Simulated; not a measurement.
Input file for the program: SC-NEVPT2 on CASSCF(6,4)/cc-pV(D+d)Z on CH3Cl (SMILES CCl), a point of a bond scan (R = 4.845 Å). Files ending in .json are basis or fitting sets from the Basis Set Exchange.

Input:
```yaml
crystal:
  periodic: [false, false, false]
  atoms:
    - {symbol: C, position_ang: [-1.13203086, -0.05804105, -0.02637259]}
    - {symbol: Cl, position_ang: [3.70519718, 0.18997145, 0.08631890]}
    - {symbol: H, position_ang: [-1.42221607, -0.70023707, -0.85239315]}
    - {symbol: H, position_ang: [-1.47516431, -0.47156717, 0.91712554]}
    - {symbol: H, position_ang: [-1.52253074, 0.94518825, -0.16770178]}
basis:
  gaussian:
    orbitals: cc-pV_D+d_Z.json
    pivot_positions_ang: [[-1.13203086, -0.05804105, -0.02637259], [3.70519718, 0.18997145, 0.08631890], [-1.42221607, -0.70023707, -0.85239315], [-1.47516431, -0.47156717, 0.91712554], [-1.52253074, 0.94518825, -0.16770178]]
magnetization: {spin_polarized: false}
correlation: {method: sc_nevpt2, electrons: outside_noble_gas, active_space: {window: {electrons: 6, orbitals: 4}}}
output: {orbitals: {seedname: ./end}}
```

Program output:

```
WARN dft: RAYON_NUM_THREADS=1 ignored (pool sized by the plan → 1); use --threads N
Functional definition: HF
integrals: 0.01 GiB planned
558 factors; integrals over basis functions are off by at most 1.5e-4 eV
mean field: 0.08 GiB planned
mean field evaluation 1: about -13572.0948 eV, gradient 2.5e1 eV
mean field evaluation 2: about -13572.0944 eV, gradient 2.5e1 eV
mean field evaluation 4: about -13573.5598 eV, gradient 1.4e1 eV
mean field evaluation 8: about -13574.7488 eV, gradient 1.7e0 eV
mean field evaluation 16: about -13574.8166 eV, gradient 5.9e-4 eV
mean field -13574.81661060 eV, -498.8653090986 hartree, gradient 7.8e-7 eV, S^2 0.000000; 2 other end points of the search recorded, 0 dependent functions left out; unrestricted orbitals would lower it
reference -13574.81661060 eV, -498.8653090986 hartree; 13, 13 occupied and 39, 39 virtual orbitals, 558 factors
configuration interaction: 0.10 GiB planned
configuration interaction: 0.00 GiB planned
state -13579.03159130 eV, -499.0202067821 hartree
state -13579.03159130 eV, -499.0202067821 hartree; corrected -13585.68886712 eV, -499.2648571558 hartree
WARN: 2 active orbitals are nearly empty or full. The corrections depend on them more than the energy does, and are more stable in an active space without them
Total energy: -13585.68886712 eV, -499.2648571558 hartree
```

Self-consistency was reached.

Warnings raised: idle orbitals.

Cost: roughly 7 core-seconds.
